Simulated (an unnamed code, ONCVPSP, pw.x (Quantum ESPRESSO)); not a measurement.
curium (Cm): does the ONCV potential hold in the solid?

ONCVPSP 4.0.1.1 (patched build) input, shortened (lines: element, Z, core and valence counts, functional; n l f; lmax; l rc ep ncon nbas qcut; lloc lpopt rc5 dvloc0; l nproj debl; icmod fcfact rcfact), PBEsol, scalar-relativistic:

```
  Cm 96.00   13    5  -116133      upf
    1    0    2.00
    2    0    2.00
    2    1    6.00
    3    0    2.00
    3    1    6.00
    3    2   10.00
    4    0    2.00
    4    1    6.00
    4    2   10.00
    4    3   14.00
    5    0    2.00
    5    1    6.00
    5    2   10.00
    5    3    7.00
    6    0    2.00
    6    1    6.00
    6    2    1.00
    7    0    2.00
    3
    0    2.15    0.00    4    8    4.30
    1    1.90    0.00    3    7    4.70
    2    2.75    0.00    3    7    3.00
    3    1.50    0.00    3    7    9.30
    4    2    1.25    4.00
    0    2    0.40
    1    2    0.50
    2    2    3.40
    3    2    0.70
    0    0.00    0.00
```

In the p channel the program set the typed energies aside and used -0.955, 0.250 Ha.

Crystal test: bcc Cm in pw.x 7.5, no spin, 12³ k-points, Fermi–Dirac smearing 0.01 Ry, cutoffs 165/660 Ry. The reference is all-electron LAPW (unnamed code) with the same functional, mesh and smearing; V0 and B0 come from Birch–Murnaghan fits to the pressures at five volumes. Errors are pseudo minus all-electron; Δ is the rms difference of the E(V) curves that follow from these fits, minima aligned, over ±6 % about the mean V0. Mesh and smearing are coarse, so the numbers serve the comparison and aren't converged zero-temperature values; the lattice is a test structure that the element need not adopt. Spin polarisation and strong correlation are left out, which matters for this element.

The all-electron pressure does not pass through zero within these volumes, so pressures are compared.

Problem. How far does the potential miss the all-electron equation of state?

Solution. mean pressure error (GPa): -0.63. Atomic configuration tests: 1 of 4 tests not solved or not reliable.

```
V (Å³/atom)  P all-electron (GPa)  P pseudo (GPa)
     28.474                -16.74          -17.47
     29.224                -16.23          -16.90
     29.973                -15.73          -16.36
     30.722                -15.25          -15.84
     31.472                -14.78          -15.33
```

Problem. At the middle volume, how do free energy and pressure move when the wave cutoff is lowered (ecutrho kept at four times it)?

Solution.

```tsv
cutoff (Ry)	shift of F (meV/atom)	shift of P (GPa)
74	+686.1	-37.68
99	+22.7	-0.23
132	+7.4	-0.11
```

The run at the middle volume (72 k-points, 14 iterations) took about 2.2 min on one core of a shared host (Intel(R) Xeon(R) 6975P-C, 192 threads, 756 GiB, load 86).
